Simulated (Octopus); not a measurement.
# CHF2 (difluoromethyl radical), step by step, part 3 of 4

Octopus 16.4. Earlier steps stand in the parts before.

## 4. Energy and forces at UPZ81 LDA (scalar, in the pseudopotentials, pseudodojo_pbesol potentials, box margin 4 angstrom, extra states 0, grid spacing 0.15 angstrom, mix field default) (run 6)

Input file geometry.xyz:

```xyz
4

F     -1.208200     0.264625    -0.141700
C      0.038600     0.063425     0.244400
F      0.433100    -1.166775    -0.029600
H      0.736500     0.838725    -0.073100
```

Launch:

```sh
$ OMP_NUM_THREADS=1 octopus > gs.log
```

Log:

```text
Version                : 16.4
************************** Calculation Mode **************************
Input: [CalculationMode = gs]
Input: [SpinComponents = polarized]
******************************* Space ********************************
Octopus will run in 3 dimension(s).
Octopus will treat the system as periodic in 0 dimension(s).
Input: [AllElectronType = no]
Input: [PseudopotentialSet = pseudodojo_pbesol]
Reading Coordinates from geometry.xyz
****************************** Species *******************************
  Species 'F'
    type             : pseudopotential
    file format      : UPF2
    valence charge   : 7.0
    atomic number    :   9
    form on file     : kleinman-bylander
    lmax             : 2
    llocal           : -1
    projectors per l : 2
    total projectors : 6
    application form : kleinman-bylander
    orbitals         :  4
    bound orbitals   :  4
  Species 'C'
    type             : pseudopotential
    file format      : UPF2
    valence charge   : 4.0
    atomic number    :   6
    form on file     : kleinman-bylander
    lmax             : 1
    llocal           : -1
    projectors per l : 2
    total projectors : 4
    application form : kleinman-bylander
    orbitals         :  4
    bound orbitals   :  4
  Species 'H'
    type             : pseudopotential
    file format      : UPF2
    valence charge   : 1.0
    atomic number    :   1
    form on file     : kleinman-bylander
    lmax             : 1
    llocal           : -1
    projectors per l : 2
    total projectors : 4
    application form : kleinman-bylander
    orbitals         :  1
    bound orbitals   :  1
***************************** Symmetries *****************************
Symmetry elements : (sigma)
Symmetry group    : Cs
Input: [CurvMethod = curv_affine]
Input: [DerivativesStencil = stencil_star]
Input: [SmearingFunction = semiconducting]
Input: [SymmetrizeDensity = no]
******************************* States *******************************
Total electronic charge  =       19.000
Number of states         =       10
States block-size        =        4
************************** Parallelization ***************************
Info: Octopus will run in *serial*
******************************** Grid ********************************
Simulation Box:
  Type = minimum
  Radius  [A] =   4.000
Main mesh:
  Spacing [A] = ( 0.150, 0.150, 0.150)    volume/point [A^3] =      0.00337
  # inner mesh =     129901
  # total mesh =     178210
  Grid Cutoff [eV] =  1671.245006    Grid Cutoff [Ry] =   122.834253
Input: [StatesPack = yes]
** Warning:
**   The XCFunctional that you selected does not match the one used
**   to generate the pseudopotentials.
Input: [StatesOrthogonalization = cholesky_serial]
**************************** Theory Level ****************************
Input: [TheoryLevel = kohn_sham]
Exchange-correlation:
  Exchange
    Slater exchange (LDA)
  Correlation
    Perdew & Zunger (Modified) (LDA)
****************************** Hartree *******************************
Input: [DressedOrbitals = no]
The chosen Poisson solver is 'interpolating scaling functions'
Input: [FilterPotentials = filter_TS]
Info: Pseudopotential for F
  Radii for localized parts:
    local part     =  1.2 A
    non-local part =  1.2 A
    orbitals       =  3.5 A
Info: Pseudopotential for C
  Radii for localized parts:
    local part     =  1.2 A
    non-local part =  1.0 A
    orbitals       =  4.8 A
Info: Pseudopotential for H
  Radii for localized parts:
    local part     =  1.0 A
    non-local part =  0.8 A
    orbitals       =  4.6 A
Input: [RelativisticCorrection = non_relativistic]
Input: [DFTULevel = dft_u_none]
Input: [MagneticConstrain = 0]
****************** Approximate memory requirements *******************
Mesh
  global  :       1.4 MiB
  local   :       5.4 MiB
  total   :       6.8 MiB
States
  real    :      27.2 MiB (par_kpoints + par_states + par_domains)
  complex :      54.4 MiB (par_kpoints + par_states + par_domains)
Info: Generating external potential
      done.
Input: [InteractionTiming = timing_exact]
Info: Octopus initialization completed.
Info: Starting calculation mode.
Info: Allocating ground state wave-functions
      Block       1 contains       4 states:       1 -       4
      Block       2 contains       4 states:       5 -       8
      Block       3 contains       2 states:       9 -      10
Info: Ground-state allocation done.
Info: Could not find 'restart/gs' directory for restart.
Info: No restart information will be read.
** Warning:
**   Unable to read wavefunctions.
**   Starting from scratch!
**************************** Eigensolver *****************************
Input: [Eigensolver = cg]
Input: [Preconditioner = pre_filter]
Input: [PreconditionerFilterFactor = 0.5000]
Input: [SubspaceDiagonalization = standard]
Input: [MixField = potential] (what to mix during SCF cycles)
Input: [MixingScheme = broyden]
Info: Mixing uses    4 steps and restarts after   20 steps.
Input: [LCAOStart = lcao_states]
Input: [LCAOScaleFactor = 1.000]
Input: [LCAOMaximumOrbitalRadius = 10.58 A]
Info: Double-precision storage for     8 extra orbitals will be allocated.
Input: [GuessMagnetDensity = ferromagnetic]
Info: Unnormalized total charge =     19.001918
Info: Renormalized total charge =     19.000000
Total Magnetic Moment:
 mz =   5.002648
Local Magnetic Moments (sphere radius [A] =   0.545):
 Ion                    mz
   1         F       0.580100
   2         C       0.488336
   3         F       0.576176
   4         H       0.374605
Info: Setting up Hamiltonian.
Info: Performing initial LCAO calculation with     13 orbitals.
Info: Getting Hamiltonian matrix elements.
Eigenvalues [eV]
 #st  Spin   Eigenvalue      Occupation
   1   up   -34.613305       1.000000
   1   dn   -32.810062       1.000000
   2   up   -33.208386       1.000000
   2   dn   -31.471963       1.000000
   3   up   -19.557551       1.000000
   3   dn   -17.313047       1.000000
   4   up   -16.408425       1.000000
   4   dn   -14.592667       1.000000
   5   up   -16.221204       1.000000
   5   dn   -13.985378       1.000000
   6   up   -14.823874       1.000000
   6   dn   -13.163697       1.000000
   7   up   -13.254363       1.000000
   7   dn   -11.661464       1.000000
   8   up   -12.824525       1.000000
   8   dn   -11.213585       1.000000
   9   up   -12.624358       1.000000
   9   dn   -10.175424       1.000000
  10   up    -6.509513       1.000000
  10   dn    -4.050755       0.000000
Info: Ground-state restart information will be written to 'restart/gs'.
Info: SCF using real wavefunctions.
Info: Starting SCF iteration.
*********************** SCF CYCLE ITER #    1 ************************
 etot  = -1.55945114E+03 abs_ev   =  6.21E+00 rel_ev   =  1.81E-02
 ediff =        5.73E+01 abs_dens =  4.21E+00 rel_dens =  2.22E-01
Converged eigenvectors: 0
#  State  Spin  Eigenvalue [eV]  Occupation    Error
      1    up      -34.888893    1.000000   ( 5.1E-02)
      2    up      -33.436703    1.000000   ( 6.0E-02)
      1    dn      -33.028560    1.000000   ( 4.7E-02)
      2    dn      -31.660866    1.000000   ( 3.5E-02)
      3    up      -20.251330    1.000000   ( 9.7E-02)
      3    dn      -17.757894    1.000000   ( 8.0E-02)
      4    up      -17.030319    1.000000   ( 9.9E-02)
      5    up      -16.908933    1.000000   ( 7.3E-02)
  [output of 2 eigenvalues skipped: maximum error = 7.2E-02]
      5    dn      -14.436295    1.000000   ( 7.9E-02)
      7    up      -13.371799    1.000000   ( 3.1E-02)
      6    dn      -13.336236    1.000000   ( 3.9E-02)
      8    up      -13.035243    1.000000   ( 7.0E-02)
      9    up      -12.918345    1.000000   ( 2.9E-02)
      7    dn      -11.764193    1.000000   ( 2.9E-02)
      8    dn      -11.297758    1.000000   ( 2.8E-02)
      9    dn      -10.614515    1.000000   ( 6.9E-02)
     10    up       -6.793606    1.000000   ( 5.4E-02)
     10    dn       -4.314438    0.000000   ( 5.3E-02)
                                                               ^
Total Magnetic Moment:
 mz =   1.000000
Local Magnetic Moments (sphere radius [A] =   0.545):
 Ion                    mz
   1         F       0.086579
   2         C       0.212873
   3         F       0.085712
   4         H       0.067683
*********************** SCF CYCLE ITER #    2 ************************
 etot  = -1.53787402E+03 abs_ev   =  1.47E+01 rel_ev   =  4.47E-02
 ediff =        7.93E-01 abs_dens =  5.57E-01 rel_dens =  2.93E-02
Converged eigenvectors: 0
#  State  Spin  Eigenvalue [eV]  Occupation    Error
      1    dn      -33.530007    1.000000   ( 1.3E-02)
      1    up      -32.972467    1.000000   ( 8.6E-03)
      2    dn      -32.013495    1.000000   ( 1.0E-02)
      2    up      -31.442406    1.000000   ( 1.2E-02)
      3    dn      -18.561965    1.000000   ( 2.1E-02)
      3    up      -18.037737    1.000000   ( 1.9E-02)
      4    dn      -15.518138    1.000000   ( 1.9E-02)
      5    dn      -15.471071    1.000000   ( 1.2E-02)
  [output of 2 eigenvalues skipped: maximum error = 2.1E-02]
      6    dn      -13.534654    1.000000   ( 9.3E-03)
      6    up      -13.497163    1.000000   ( 1.2E-02)
      7    dn      -11.858493    1.000000   ( 8.6E-03)
      7    up      -11.514818    1.000000   ( 9.2E-03)
      8    dn      -11.500746    1.000000   ( 1.1E-02)
      9    dn      -11.500527    1.000000   ( 2.0E-02)
      8    up      -10.893317    1.000000   ( 1.1E-02)
      9    up      -10.761167    1.000000   ( 1.3E-02)
     10    up       -5.692007    1.000000   ( 1.7E-02)
     10    dn       -4.541007    0.000000   ( 1.7E-02)
                                                                  ^
Total Magnetic Moment:
 mz =   1.000000
Local Magnetic Moments (sphere radius [A] =   0.545):
 Ion                    mz
   1         F       0.067694
   2         C       0.216529
   3         F       0.066821
   4         H       0.007902
[eigenvalue tables of the cycles between left out]
*********************** SCF CYCLE ITER #    3 ************************
 etot  = -1.52455706E+03 abs_ev   =  6.78E+00 rel_ev   =  2.11E-02
 ediff =        4.89E-01 abs_dens =  1.58E-01 rel_dens =  8.34E-03
*********************** SCF CYCLE ITER #    4 ************************
 etot  = -1.51047837E+03 abs_ev   =  8.27E+00 rel_ev   =  2.64E-02
 ediff =        5.17E-01 abs_dens =  1.52E-01 rel_dens =  8.00E-03
*********************** SCF CYCLE ITER #    5 ************************
 etot  = -1.50964300E+03 abs_ev   =  1.51E-01 rel_ev   =  4.82E-04
 ediff =        3.07E-02 abs_dens =  2.76E-02 rel_dens =  1.45E-03
*********************** SCF CYCLE ITER #    6 ************************
 etot  = -1.51139992E+03 abs_ev   =  9.77E-01 rel_ev   =  3.12E-03
 ediff =        6.46E-02 abs_dens =  3.34E-02 rel_dens =  1.76E-03
*********************** SCF CYCLE ITER #    7 ************************
 etot  = -1.51211685E+03 abs_ev   =  2.14E-01 rel_ev   =  6.82E-04
 ediff =        2.63E-02 abs_dens =  1.44E-02 rel_dens =  7.59E-04
*********************** SCF CYCLE ITER #    8 ************************
 etot  = -1.51179135E+03 abs_ev   =  2.09E-01 rel_ev   =  6.67E-04
 ediff =        1.20E-02 abs_dens =  5.05E-03 rel_dens =  2.66E-04
*********************** SCF CYCLE ITER #    9 ************************
 etot  = -1.51161233E+03 abs_ev   =  7.71E-02 rel_ev   =  2.46E-04
 ediff =        6.58E-03 abs_dens =  2.77E-03 rel_dens =  1.46E-04
*********************** SCF CYCLE ITER #   10 ************************
 etot  = -1.51167897E+03 abs_ev   =  5.53E-02 rel_ev   =  1.76E-04
 ediff =        2.45E-03 abs_dens =  8.94E-04 rel_dens =  4.70E-05
*********************** SCF CYCLE ITER #   11 ************************
 etot  = -1.51170247E+03 abs_ev   =  2.42E-02 rel_ev   =  7.71E-05
 ediff =        8.64E-04 abs_dens =  5.87E-04 rel_dens =  3.09E-05
*********************** SCF CYCLE ITER #   12 ************************
 etot  = -1.51169624E+03 abs_ev   =  3.13E-03 rel_ev   =  9.98E-06
 ediff =        2.29E-04 abs_dens =  2.93E-04 rel_dens =  1.54E-05
*********************** SCF CYCLE ITER #   13 ************************
 etot  = -1.51169349E+03 abs_ev   =  5.50E-04 rel_ev   =  1.75E-06
 ediff =        1.01E-04 abs_dens =  1.43E-04 rel_dens =  7.55E-06
*********************** SCF CYCLE ITER #   14 ************************
 etot  = -1.51169484E+03 abs_ev   =  1.35E-03 rel_ev   =  4.31E-06
 ediff =        4.96E-05 abs_dens =  5.12E-05 rel_dens =  2.69E-06
*********************** SCF CYCLE ITER #   15 ************************
 etot  = -1.51169483E+03 abs_ev   =  1.42E-04 rel_ev   =  4.51E-07
 ediff =        1.97E-07 abs_dens =  3.00E-05 rel_dens =  1.58E-06
*********************** SCF CYCLE ITER #   16 ************************
 etot  = -1.51169491E+03 abs_ev   =  3.13E-05 rel_ev   =  9.98E-08
 ediff =        2.87E-06 abs_dens =  1.14E-05 rel_dens =  6.00E-07
Converged eigenvectors: 0
#  State  Spin  Eigenvalue [eV]  Occupation    Error
      1    up      -32.738210    1.000000   ( 3.9E-07)
      1    dn      -32.510605    1.000000   ( 1.5E-06)
      2    up      -31.164037    1.000000   ( 3.8E-06)
      2    dn      -30.968140    1.000000   ( 1.3E-06)
      3    up      -17.595360    1.000000   ( 7.0E-07)
      3    dn      -17.182816    1.000000   ( 3.8E-07)
      4    up      -14.588795    1.000000   ( 2.8E-06)
      5    up      -14.406063    1.000000   ( 5.0E-07)
  [output of 2 eigenvalues skipped: maximum error = 1.9E-06]
      6    up      -13.091157    1.000000   ( 6.5E-07)
      6    dn      -12.536317    1.000000   ( 1.1E-06)
      7    up      -11.123484    1.000000   ( 1.7E-06)
      7    dn      -10.826056    1.000000   ( 1.4E-06)
      8    up      -10.537665    1.000000   ( 7.4E-07)
      8    dn      -10.427399    1.000000   ( 1.4E-06)
      9    up      -10.379994    1.000000   ( 2.9E-07)
      9    dn      -10.145504    1.000000   ( 6.1E-06)
     10    up       -5.071911    1.000000   ( 6.4E-07)
     10    dn       -3.466068    0.000000   ( 4.9E-07)
                                                                 ^
Total Magnetic Moment:
 mz =   1.000000
Local Magnetic Moments (sphere radius [A] =   0.545):
 Ion                    mz
   1         F       0.073143
   2         C       0.206697
   3         F       0.072210
   4         H       0.021266
*********************** SCF CYCLE ITER #   17 ************************
 etot  = -1.51169461E+03 abs_ev   =  2.79E-04 rel_ev   =  8.89E-07
 ediff =        1.12E-05 abs_dens =  7.19E-06 rel_dens =  3.78E-07
Converged eigenvectors: 0
#  State  Spin  Eigenvalue [eV]  Occupation    Error
      1    up      -32.738196    1.000000   ( 2.7E-07)
      1    dn      -32.510594    1.000000   ( 1.1E-06)
      2    up      -31.164024    1.000000   ( 4.9E-07)
      2    dn      -30.968129    1.000000   ( 1.0E-06)
      3    up      -17.595345    1.000000   ( 3.7E-07)
      3    dn      -17.182804    1.000000   ( 3.7E-07)
      4    up      -14.588786    1.000000   ( 1.3E-06)
      5    up      -14.406041    1.000000   ( 4.2E-07)
  [output of 2 eigenvalues skipped: maximum error = 1.3E-06]
      6    up      -13.091142    1.000000   ( 4.2E-07)
      6    dn      -12.536301    1.000000   ( 7.7E-07)
      7    up      -11.123468    1.000000   ( 1.0E-06)
      7    dn      -10.826039    1.000000   ( 1.2E-06)
      8    up      -10.537648    1.000000   ( 5.2E-07)
      8    dn      -10.427386    1.000000   ( 1.2E-06)
      9    up      -10.379973    1.000000   ( 4.4E-07)
      9    dn      -10.145486    1.000000   ( 3.8E-07)
     10    up       -5.071898    1.000000   ( 3.3E-07)
     10    dn       -3.466048    0.000000   ( 2.7E-07)
                                                                 ^
Total Magnetic Moment:
 mz =   1.000000
Local Magnetic Moments (sphere radius [A] =   0.545):
 Ion                    mz
   1         F       0.073143
   2         C       0.206697
   3         F       0.072210
   4         H       0.021266
Info: SCF converged in   17 iterations
** Warning:
**   Some of the states are not fully converged!
Info: Number of matrix-vector products:       4315
Octopus emitted 3 warnings.
```

Run time: 22 s. Hardware: 1 thread of Intel Xeon 6975P-C (Granite Rapids), shared host; peak memory 0.17 GiB.

Run 7 isn't shown in full; the table further down has it.

[end of part 3 of 4]
